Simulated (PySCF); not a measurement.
PySCF input (PW6B95/def2-TZVPD):

```python
from pyscf import gto, scf, dft

mol = gto.M(
    atom='''
    C    -0.69272317    0.11838624   -0.00471318
    N     0.69817852   -0.11549684   -0.01936428
    H    -1.22204869   -0.63877871   -0.58426364
    H    -0.91948182    1.14289724   -0.30190122
    H    -1.04052385    0.01034810    1.04968316
    H     1.08188890   -1.05423543   -0.13393290
    H     1.36925485    0.63792927    0.13424367
    ''',
    basis='def2-tzvpd',
    charge=1,
    spin=1,
    verbose=4,
)

mf = dft.UKS(mol, xc='pw6b95').density_fit(auxbasis='def2-universal-jkfit')
mf.grids.level = 3
mf.conv_tol = 1e-9
mf.max_cycle = 100
mf.max_memory = 1500
mf.kernel()
if not mf.converged:
    mf = mf.newton()
    mf.kernel(mf.make_rdm1())
for _ in range(2):
    mo, _, stable, _ = mf.stability(return_status=True)
    if stable:
        break
    mf.kernel(mf.make_rdm1(mo, mf.mo_occ))
mf.analyze()
```

Part of the output, from SCF convergence to orbital 104 of 119:

```
Extra cycle  E= -95.6805903834291  delta_E= -7.11e-12  |g|= 1.35e-06  |ddm|= 3.81e-06
converged SCF energy = -95.6805903834291  <S^2> = 0.75452767  2S+1 = 2.0045226
uhf_internal: lowest eigs of H = [0.32417826 0.41775096 0.45334785]
<class 'pyscf.df.df_jk.DFUKS'> wavefunction is stable in the internal stability analysis
**** SCF Summaries ****
Total Energy =                         -95.680590383429063
Nuclear Repulsion Energy =              42.448505427703616
One-electron Energy =                 -206.864572397991225
Two-electron Energy =                   68.735476586858525
Two-electron Coulomb Energy =           82.763975450082768
DFT Exchange-Correlation Energy =      -14.028498863224241
HOMO-LUMO gap [eV] =                     5.041490772227902
**** MO energy ****
                             alpha | beta                alpha | beta
MO #1   energy= -14.8381789934509  | -14.8200098584314  occ= 1 | 1
MO #2   energy= -10.5830477740282  | -10.5828438883053  occ= 1 | 1
MO #3   energy= -1.26280127483544  | -1.22003745062301  occ= 1 | 1
MO #4   energy= -0.986259965616096 | -0.970140763973024 occ= 1 | 1
MO #5   energy= -0.858510419467382 | -0.84434595762519  occ= 1 | 1
MO #6   energy= -0.775679723586494 | -0.760198342386342 occ= 1 | 1
MO #7   energy= -0.74711691550772  | -0.691578801957417 occ= 1 | 1
MO #8   energy= -0.671287319056166 | -0.666189917199441 occ= 1 | 1
MO #9   energy= -0.599620341625059 | -0.414348971452203 occ= 1 | 0
MO #10  energy= -0.199477452752067 | -0.192571339318111 occ= 0 | 0
MO #11  energy= -0.146391986903609 | -0.142082539728408 occ= 0 | 0
MO #12  energy= -0.140586786189184 | -0.137279291555956 occ= 0 | 0
MO #13  energy= -0.108864640540569 | -0.104292729736077 occ= 0 | 0
MO #14  energy= -0.0854568171535206 | -0.0792267176364823 occ= 0 | 0
MO #15  energy= -0.0811807946176719 | -0.0783312807009598 occ= 0 | 0
MO #16  energy= -0.0770140810580073 | -0.0734072568002825 occ= 0 | 0
MO #17  energy= -0.053730839274727 | -0.0517717482657816 occ= 0 | 0
MO #18  energy= -0.0331308635472476 | -0.021975988057149 occ= 0 | 0
MO #19  energy= -0.0207526582320331 | -0.0142059218212312 occ= 0 | 0
MO #20  energy= -0.0115119579261412 | -0.0104570955173967 occ= 0 | 0
MO #21  energy= -0.00420088685845932 | 0.00507514593507276 occ= 0 | 0
MO #22  energy= 0.0391438829196747 | 0.0421527714213387 occ= 0 | 0
MO #23  energy= 0.0535255173939026 | 0.0571425016607348 occ= 0 | 0
MO #24  energy= 0.0558486313505043 | 0.061729302987787  occ= 0 | 0
MO #25  energy= 0.0685343570044075 | 0.0727488181918732 occ= 0 | 0
MO #26  energy= 0.0891850914963392 | 0.0910770742242458 occ= 0 | 0
MO #27  energy= 0.0952055367640925 | 0.101594225700861  occ= 0 | 0
MO #28  energy= 0.115335776298706  | 0.117068639443567  occ= 0 | 0
MO #29  energy= 0.118149529991756  | 0.121633254788341  occ= 0 | 0
MO #30  energy= 0.134055186040573  | 0.137858396403336  occ= 0 | 0
MO #31  energy= 0.137784776525678  | 0.141153381438783  occ= 0 | 0
MO #32  energy= 0.175305131578389  | 0.175957145976861  occ= 0 | 0
MO #33  energy= 0.18717133757693   | 0.189416078771679  occ= 0 | 0
MO #34  energy= 0.194126630441702  | 0.195280608699238  occ= 0 | 0
MO #35  energy= 0.204125925517149  | 0.206751918661086  occ= 0 | 0
MO #36  energy= 0.215602796173126  | 0.21754919095261   occ= 0 | 0
MO #37  energy= 0.215869228862819  | 0.222584049377912  occ= 0 | 0
MO #38  energy= 0.220104506198291  | 0.227112069719309  occ= 0 | 0
MO #39  energy= 0.244553234489851  | 0.254444005007941  occ= 0 | 0
MO #40  energy= 0.269242763132985  | 0.271727093079454  occ= 0 | 0
MO #41  energy= 0.273194025090948  | 0.279721820508495  occ= 0 | 0
MO #42  energy= 0.300464170503955  | 0.305768250664732  occ= 0 | 0
MO #43  energy= 0.309326994634502  | 0.31700682245278   occ= 0 | 0
MO #44  energy= 0.37543727548962   | 0.382608042844587  occ= 0 | 0
MO #45  energy= 0.406483485105612  | 0.408894374270143  occ= 0 | 0
MO #46  energy= 0.438028962733288  | 0.442878237341542  occ= 0 | 0
MO #47  energy= 0.481291748585276  | 0.48779140362609   occ= 0 | 0
MO #48  energy= 0.489100544872792  | 0.493459981627208  occ= 0 | 0
MO #49  energy= 0.497235304067941  | 0.505137615481577  occ= 0 | 0
MO #50  energy= 0.522791042916925  | 0.524806061448783  occ= 0 | 0
MO #51  energy= 0.523797655223878  | 0.533030590496095  occ= 0 | 0
MO #52  energy= 0.544665951259118  | 0.562144636785107  occ= 0 | 0
MO #53  energy= 0.654926227552516  | 0.661419899726345  occ= 0 | 0
MO #54  energy= 0.668813708067251  | 0.676368120316754  occ= 0 | 0
MO #55  energy= 0.677601260545496  | 0.681920846783546  occ= 0 | 0
MO #56  energy= 0.701907786857311  | 0.709135734434543  occ= 0 | 0
MO #57  energy= 0.742873446242491  | 0.745256482452461  occ= 0 | 0
MO #58  energy= 0.82963521217318   | 0.834303517378427  occ= 0 | 0
MO #59  energy= 0.869770640837885  | 0.872225396865407  occ= 0 | 0
MO #60  energy= 0.943079334743771  | 0.949147271759273  occ= 0 | 0
MO #61  energy= 1.08052459208972   | 1.10809349266673   occ= 0 | 0
MO #62  energy= 1.11170763187696   | 1.1374040878199    occ= 0 | 0
MO #63  energy= 1.15123923953971   | 1.17381571781928   occ= 0 | 0
MO #64  energy= 1.16874722845599   | 1.17425862786224   occ= 0 | 0
MO #65  energy= 1.37160402375777   | 1.38122494204633   occ= 0 | 0
MO #66  energy= 1.4183881489685    | 1.43257428502339   occ= 0 | 0
MO #67  energy= 1.48507846401009   | 1.49202493891158   occ= 0 | 0
MO #68  energy= 1.49559696958465   | 1.49988772713389   occ= 0 | 0
MO #69  energy= 1.51652022023451   | 1.52047795175834   occ= 0 | 0
MO #70  energy= 1.60618320699227   | 1.60778239143132   occ= 0 | 0
MO #71  energy= 1.62278442488817   | 1.63238397402553   occ= 0 | 0
MO #72  energy= 1.63839753666477   | 1.64830611078367   occ= 0 | 0
MO #73  energy= 1.74272408916879   | 1.7481462242603    occ= 0 | 0
MO #74  energy= 1.76101845010555   | 1.77665685936535   occ= 0 | 0
MO #75  energy= 1.77446754554756   | 1.77993003464209   occ= 0 | 0
MO #76  energy= 1.86402837786559   | 1.87055353383826   occ= 0 | 0
MO #77  energy= 1.96143719652128   | 1.97306350120938   occ= 0 | 0
MO #78  energy= 2.00549665490295   | 2.03498103564733   occ= 0 | 0
MO #79  energy= 2.06963663211527   | 2.07787150614678   occ= 0 | 0
MO #80  energy= 2.07993452678613   | 2.09890596960425   occ= 0 | 0
MO #81  energy= 2.16722157645846   | 2.17684411182984   occ= 0 | 0
MO #82  energy= 2.24107736768056   | 2.2479692578727    occ= 0 | 0
MO #83  energy= 2.28300424105619   | 2.29145405705827   occ= 0 | 0
MO #84  energy= 2.32320332739795   | 2.33880402418441   occ= 0 | 0
MO #85  energy= 2.38608687969594   | 2.39002351849638   occ= 0 | 0
MO #86  energy= 2.39282129797431   | 2.40385631866793   occ= 0 | 0
MO #87  energy= 2.40028845446396   | 2.4244285401265    occ= 0 | 0
MO #88  energy= 2.54881906011745   | 2.5571758773187    occ= 0 | 0
MO #89  energy= 2.55897955708285   | 2.56739349091217   occ= 0 | 0
MO #90  energy= 2.59538841816691   | 2.60521778983301   occ= 0 | 0
MO #91  energy= 2.7930031024191    | 2.80117332292627   occ= 0 | 0
MO #92  energy= 2.86668060582565   | 2.86949011990532   occ= 0 | 0
MO #93  energy= 2.88301451087815   | 2.88652809052431   occ= 0 | 0
MO #94  energy= 2.96121610984729   | 2.97098854698665   occ= 0 | 0
MO #95  energy= 2.99151761974427   | 3.00158379591998   occ= 0 | 0
MO #96  energy= 3.09954323626752   | 3.10809955046178   occ= 0 | 0
MO #97  energy= 3.14944297049002   | 3.15514671258272   occ= 0 | 0
MO #98  energy= 3.22104705217589   | 3.23562937175985   occ= 0 | 0
MO #99  energy= 3.27925694772535   | 3.29383471957745   occ= 0 | 0
MO #100 energy= 3.39126526884637   | 3.39753228355793   occ= 0 | 0
MO #101 energy= 3.47568468655206   | 3.48010077305837   occ= 0 | 0
MO #102 energy= 3.57410573465643   | 3.59600089765723   occ= 0 | 0
MO #103 energy= 3.8515963412119    | 3.86619056726498   occ= 0 | 0
MO #104 energy= 3.85757473045337   | 3.88924004058063   occ= 0 | 0
```
